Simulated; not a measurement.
Nudged elastic band run: BH4NO

The input (input.yaml):

```yaml
crystal:
  periodic: [false, false, false]
  atoms:
    - { symbol: B, position_ang: [0.090694, -0.245829, 0.098458] }
    - { symbol: H, position_ang: [0.016832, -0.625029, 1.249098] }
    - { symbol: O, position_ang: [1.299876, -0.068798, -0.523934] }
    - { symbol: H, position_ang: [2.044806, -0.276247, 0.048621] }
    - { symbol: "N", position_ang: [-1.087803, 0.01857, -0.614461] }
    - { symbol: H, position_ang: [-2.009004, -0.091759, -0.214114] }
    - { symbol: H, position_ang: [-1.082901, 0.33719, -1.576867] }
basis:
  gaussian: { orbitals: def2-SVP }
hamiltonian:
  xc: b3lyp
  dispersion: d4
neb:
  order_check: false
  images: 7
  f_tol: 0.05
  max_iterations: 60
  final_atoms:
    - { symbol: B, position_ang: [-0.84618725, -0.89791709, 0.40264878] }
    - { symbol: H, position_ang: [1.21393635, 0.05763402, 0.93761213] }
    - { symbol: O, position_ang: [1.46424693, 0.23238311, 0.01405573] }
    - { symbol: H, position_ang: [1.83370753, -0.62080767, -0.25963419] }
    - { symbol: "N", position_ang: [-1.3430462, -0.12182083, -0.61803756] }
    - { symbol: H, position_ang: [-2.31653861, -0.13952665, -0.91203419] }
    - { symbol: H, position_ang: [-0.73361875, 0.53815312, -1.0978097] }
  initial_path:
    images:
      - { positions_ang: [[0.090694, -0.245829, 0.098458], [0.016832, -0.625029, 1.249098], [1.299876, -0.068798, -0.523934], [2.044806, -0.276247, 0.048621], [-1.087803, 0.01857, -0.614461], [-2.009004, -0.091759, -0.214114], [-1.082901, 0.33719, -1.576867]] }
      - { positions_ang: [[0.06902646, -0.18407302, 0.07316646], [0.19201174, -0.46763961, 1.23437979], [1.37685242, -0.06058664, -0.35955045], [2.00451287, -0.45656711, 0.03511026], [-1.15094123, 0.01913063, -0.65430709], [-2.01396549, -0.26306281, -0.32535632], [-1.20499678, 0.46089655, -1.53664166]] }
      - { positions_ang: [[0.04735892, -0.12231705, 0.04787492], [0.36719148, -0.31025021, 1.21966158], [1.45382883, -0.05237527, -0.19516689], [1.96421975, -0.63688721, 0.02159953], [-1.21407945, 0.01969126, -0.69415318], [-2.01892697, -0.43436663, -0.43659864], [-1.32709256, 0.58460311, -1.49641632]] }
      - { positions_ang: [[0.02569138, -0.06056107, 0.02258337], [0.54237123, -0.15286082, 1.20494337], [1.53080525, -0.04416391, -0.03078334], [1.92392662, -0.81720732, 0.00808879], [-1.27721768, 0.0202519, -0.73399926], [-2.02388846, -0.60567044, -0.54784096], [-1.44918834, 0.70830966, -1.45619098]] }
      - { positions_ang: [[0.00402384, 0.0011949, -0.00270817], [0.71755097, 0.00452858, 1.19022517], [1.60778167, -0.03595255, 0.13360022], [1.88363349, -0.99752742, -0.00542194], [-1.3403559, 0.02081253, -0.77384535], [-2.02884995, -0.77697425, -0.65908328], [-1.57128412, 0.83201622, -1.41596564]] }
      - { positions_ang: [[-0.20852893, -0.2235831, 0.09863107], [0.84164731, 0.01780494, 1.12707191], [1.57189798, 0.03113136, 0.10371409], [1.871152, -0.90334749, -0.068975], [-1.34102848, -0.01484581, -0.7348934], [-2.10077212, -0.61761235, -0.72232101], [-1.36186777, 0.75855044, -1.33642665]] }
      - { positions_ang: [[-0.42108171, -0.4483611, 0.19997031], [0.96574366, 0.0310813, 1.06391865], [1.5360143, 0.09821528, 0.07382797], [1.85867051, -0.80916755, -0.13252806], [-1.34170105, -0.05050415, -0.69594146], [-2.17269428, -0.45825045, -0.78555874], [-1.15245143, 0.68508467, -1.25688767]] }
      - { positions_ang: [[-0.63363448, -0.6731391, 0.30130954], [1.08984, 0.04435766, 1.00076539], [1.50013061, 0.16529919, 0.04394185], [1.84618902, -0.71498761, -0.19608113], [-1.34237362, -0.08616249, -0.65698951], [-2.24461645, -0.29888855, -0.84879646], [-0.94303509, 0.61161889, -1.17734869]] }
      - { positions_ang: [[-0.84618725, -0.89791709, 0.40264878], [1.21393635, 0.05763402, 0.93761213], [1.46424693, 0.23238311, 0.01405573], [1.83370753, -0.62080767, -0.25963419], [-1.3430462, -0.12182083, -0.61803756], [-2.31653861, -0.13952665, -0.91203419], [-0.73361875, 0.53815312, -1.0978097]] }
```

Launched with:

```bash
$ dft run input.yaml --threads 1 --pin off --max-ram 2048MiB --backend cpu --events-out ev --progress --plain --runs-dir out
```

Output, in part (warnings, iteration lines, the closing report on the highest movable image, with atoms numbered from 0):

```
NEB end point (image 0): max|allowed force component| = 2.729e-3 eV/Å (the criterion of neb.relax_end_points is 1.000e-2)
NEB end point (image 8): max|allowed force component| = 1.391e-2 eV/Å (the criterion of neb.relax_end_points is 1.000e-2)
NEB iter   1: max|band force component| = 1.195e1 eV/Å  barrier→ = 6.2664 eV  barrier← = 1.8864 eV  Δτ_max = 0.2000 Å  (212 SCF iters)
NEB iter   2: max|band force component| = 3.148e0 eV/Å  barrier→ = 4.9200 eV  barrier← = 0.5400 eV  Δτ_max = 0.2000 Å  (206 SCF iters)
NEB iter   3: max|band force component| = 2.370e0 eV/Å  barrier→ = 4.7707 eV  barrier← = 0.3907 eV  Δτ_max = 0.1680 Å  (194 SCF iters)
NEB iter   4: max|band force component| = 2.436e0 eV/Å  barrier→ = 4.7676 eV  barrier← = 0.3876 eV  Δτ_max = 0.0847 Å  (190 SCF iters)
NEB iter   5: max|band force component| = 2.011e0 eV/Å  barrier→ = 4.7040 eV  barrier← = 0.3240 eV  Δτ_max = 0.1668 Å  (178 SCF iters)
NEB iter   6: max|band force component| = 1.789e0 eV/Å  barrier→ = 4.6998 eV  barrier← = 0.3198 eV  Δτ_max = 0.2000 Å  (180 SCF iters)
NEB iter   7: max|band force component| = 1.011e0 eV/Å  barrier→ = 4.5985 eV  barrier← = 0.2185 eV  Δτ_max = 0.1944 Å  (181 SCF iters)
NEB iter   8: max|band force component| = 1.006e0 eV/Å  barrier→ = 4.5449 eV  barrier← = 0.1649 eV  Δτ_max = 0.1188 Å  (187 SCF iters)
NEB iter   9: max|band force component| = 8.095e-1 eV/Å  barrier→ = 4.6518 eV  barrier← = 0.2718 eV  Δτ_max = 0.0265 Å  (187 SCF iters)
NEB iter  10: max|band force component| = 7.674e-1 eV/Å  barrier→ = 4.6551 eV  barrier← = 0.2751 eV  CI = image 5  Δτ_max = 0.0476 Å  (170 SCF iters)
NEB iter  11: max|band force component| = 3.742e-1 eV/Å  barrier→ = 4.6932 eV  barrier← = 0.3132 eV  CI = image 5  Δτ_max = 0.0384 Å  (177 SCF iters)
NEB iter  12: max|band force component| = 2.973e-1 eV/Å  barrier→ = 4.6910 eV  barrier← = 0.3110 eV  CI = image 5  Δτ_max = 0.0358 Å  (171 SCF iters)
NEB iter  13: max|band force component| = 7.423e-2 eV/Å  barrier→ = 4.6891 eV  barrier← = 0.3091 eV  CI = image 5  Δτ_max = 0.0190 Å  (173 SCF iters)
NEB iter  14: max|band force component| = 8.122e-2 eV/Å  barrier→ = 4.6880 eV  barrier← = 0.3080 eV  CI = image 5  Δτ_max = 0.0095 Å  (166 SCF iters)
NEB iter  15: max|band force component| = 4.918e-2 eV/Å  barrier→ = 4.6876 eV  barrier← = 0.3076 eV  CI = image 5  Δτ_max = 0.0000 Å  (337 SCF iters)
Total energy: -4273.40628473 eV, -157.0447843449 hartree
Atom 0 at    -0.389882    -0.376224     0.451444 Å, force     0.000384     0.026552    -0.035816 eV/Å
Atom 1 at     0.927307    -0.214053     1.053315 Å, force     0.001716    -0.000787     0.013968 eV/Å
Atom 2 at     1.240462     0.188857     0.052911 Å, force    -0.019024    -0.016006     0.001605 eV/Å
Atom 3 at     1.682611    -0.589386    -0.335967 Å, force     0.007716     0.005946    -0.009751 eV/Å
Atom 4 at    -1.178733    -0.080534    -0.641599 Å, force    -0.017010    -0.032571     0.050760 eV/Å
Atom 5 at    -2.173198    -0.280795    -0.642121 Å, force     0.012313     0.006383    -0.008154 eV/Å
Atom 6 at    -0.836067     0.400233    -1.471183 Å, force     0.013905     0.010483    -0.012612 eV/Å
Dipole moment:    -0.004161    -0.025794    -0.617426 e Å
```

It converged. Neighbouring images differ by up to 2.0 eV, so the band resolves the path poorly. A vibrational analysis at the climbing image gives one clearly imaginary mode, 1093i cm⁻¹: a first-order saddle point. The orbitals stay closed-shell, which can raise the energy where a bond breaks towards radicals; this wasn't checked here.

Final band (atoms are numbered from 1 in the order of the input):

| image | path coordinate (Å) | energy (eV) | B1–H2 (Å) | B1–O3 (Å) | H2–O3 (Å) |
| --- | --- | --- | --- | --- | --- |
| 0 | 0.00 | 0.00 | 1.21 | 1.37 | 2.26 |
| 1 | 0.38 | 0.12 | 1.21 | 1.38 | 2.24 |
| 2 | 0.76 | 0.50 | 1.21 | 1.38 | 2.13 |
| 3 | 1.15 | 1.58 | 1.21 | 1.42 | 1.85 |
| 4 | 1.53 | 3.61 | 1.26 | 1.56 | 1.49 |
| 5 | 1.91 | 4.69 | 1.46 | 1.77 | 1.12 |
| 6 | 2.27 | 4.49 | 1.82 | 2.10 | 1.00 |
| 7 | 2.63 | 4.40 | 2.09 | 2.41 | 0.98 |
| 8 | 2.99 | 4.38 | 2.33 | 2.60 | 0.97 |

Run time: 2.5 min on 1 thread of Arm Neoverse V1, with other jobs on the host, peak memory 0.11 GiB.
